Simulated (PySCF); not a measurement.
# CCSDT/STO-3G run of SiH2O (oxosilane)

Aim: the vertical ionisation energy of SiH2O (oxosilane) at CCSDT/STO-3G, from 2 runs. Input form: a Python script.

The calculation is run with PySCF 2.14.0.

18 further runs of the same task are left out: 8 that didn't finish, 10 set aside as unsound or not needed.

## (1) The system as given

The species is SiH2O (4 atoms), meant as a singlet with charge 0. As SMILES, `O=[SiH2]`. The coordinates come from a PBE0-D4/def2-TZVP relaxation.

Bond lengths: O1–Si2 1.516 Å, Si2–H3 1.485 Å, Si2–H4 1.486 Å. Angles: O1–Si2–H3 124.0°, O1–Si2–H4 124.0°, H3–Si2–H4 111.9°.

## (2) The energy at CCSDT/STO-3G

Input file geometry.xyz:

```xyz
4
H2OSi
O     -0.283200     0.413500     1.469500
Si    -0.006700     0.009800     0.034900
H      0.439900    -1.346000    -0.376200
H     -0.150000     0.922700    -1.128300
```

Input file job.py:

```python
# O=[SiH2]
from pyscf import gto, scf, cc

molecule = gto.M(
    atom='geometry.xyz',
    basis='sto-3g',
    charge=0,
    max_memory=1860,
    verbose=3,
)

myscf = scf.RHF(molecule)
myscf.conv_tol = 1e-10
myscf.kernel()
if not myscf.converged:
    myscf = myscf.newton().run(myscf.mo_coeff, myscf.mo_occ)

mycc = cc.CCSDT(myscf, frozen=6)
mycc.kernel()
etot = mycc.e_tot
print('E(%s) = %.9f' % ('CCSDT', etot))
```

Launch:

```sh
$ OMP_NUM_THREADS=1 python job.py
```

Standard output:

```text
converged SCF energy = -360.506586783617
_make_eris_incore_RCCSDT

WARN: A large `blksize` is being used, which may cause large memory consumption
      for storing contraction intermediates. If memory is sufficient, consider using
      `pyscf.cc.rccsdt_highm.RCCSDT` instead.

WARN: A large `blksize_oovv` is being used, which may cause large memory consumption
      for storing contraction intermediates. If memory is sufficient, consider using
      `pyscf.cc.rccsdt_highm.RCCSDT` instead.

WARN: A large `blksize_oooo` is being used, which may cause large memory consumption
      for storing contraction intermediates. If memory is sufficient, consider using
      `pyscf.cc.rccsdt_highm.RCCSDT` instead.

RCCSDT converged
E(RCCSDT) = -360.6538951113534   E_corr = -0.147308327736099
E_corr(same-spin) = -0.0185119615433134
E_corr(oppo-spin) = -0.128796366192786
E(CCSDT) = -360.653895111
```

Run time: 0.64 s. Hardware: 1 thread of Arm Neoverse V2, shared host; peak memory 0.1 GiB.

## (3) The doublet cation, same level

Input file run.py:

```python
from pyscf import gto, scf, cc

system = gto.M(
    atom='''
O     -0.535170     0.781402     2.776953
Si    -0.012661     0.018519     0.065951
H      0.831291    -2.543571    -0.710915
H     -0.283459     1.743650    -2.132178
''',
    spin=1,
    charge=1,
    max_memory=1860,
    basis='sto-3g',
    verbose=3,
    unit='bohr',
)

mf = scf.UHF(system)
mf.conv_tol = 1e-10
mf.kernel()
if not mf.converged:
    mf = mf.newton().run(mf.mo_coeff, mf.mo_occ)

mycc = cc.CCSDT(mf, frozen=6)
mycc.kernel()
e_final = mycc.e_tot
print(f'total energy: {e_final:.8f} hartree')
```

Launch:

```sh
$ OMP_NUM_THREADS=1 python run.py
```

Standard output:

```text
converged SCF energy = -360.33535611919  <S^2> = 0.77076611  2S+1 = 2.0206594
_make_eris_incore_UCCSDT

WARN: A large `blksize_v_aaa` is being used, which may cause large memory consumption
      for storing contraction intermediates. If memory is sufficient, consider using
      `pyscf.cc.uccsdt_highm.UCCSDT` instead.

WARN: A large `blksize_v_aab` is being used, which may cause large memory consumption
      for storing contraction intermediates. If memory is sufficient, consider using
      `pyscf.cc.uccsdt_highm.UCCSDT` instead.

UCCSDT converged
E(UCCSDT) = -360.4314873649664   E_corr = -0.09613124577601342
E_corr(same-spin) = -0.0135310822185508
E_corr(oppo-spin) = -0.0826001635574626
total energy: -360.43148736 hartree
```

It took 0.94 s on 1 thread of Arm Neoverse V2, shared host; peak memory 0.1 GiB.

## (4) Results

Level: CCSDT/STO-3G, 6 core orbitals frozen.

| quantity | value |
| --- | --- |
| singlet SiH2O: total energy | -360.65390 Eh |
| singlet SiH2O: dipole moment (Hartree–Fock density) | 2.23 D |
| singlet SiH2O: HOMO energy (Hartree–Fock orbitals) | -7.97 eV |
| singlet SiH2O: LUMO energy (Hartree–Fock orbitals) | 7.30 eV |
| singlet SiH2O: HOMO–LUMO gap (Hartree–Fock orbitals) | 15.28 eV |
| singlet SiH2O: correlation energy (6 core orbitals frozen) | -147.3 mEh |
| singlet SiH2O: T1 diagnostic | 0.019 |
| doublet cation: total energy | -360.43149 Eh |
| doublet cation: HOMO energy (Hartree–Fock orbitals) (highest over α and β) | -19.50 eV |
| doublet cation: LUMO energy (Hartree–Fock orbitals) (lowest over α and β) | -2.65 eV |
| doublet cation: correlation energy (6 core orbitals frozen) | -96.1 mEh |
| doublet cation: ⟨S²⟩ of the reference determinant | 0.771 |
| doublet cation: T1 diagnostic | 0.036 |
| vertical ionisation energy (to the doublet cation) | 6.052 eV |

The vertical ionisation energy comes to 6.05 eV (584 kJ/mol). In a minimal basis such a difference can be off by several eV, whatever the method.
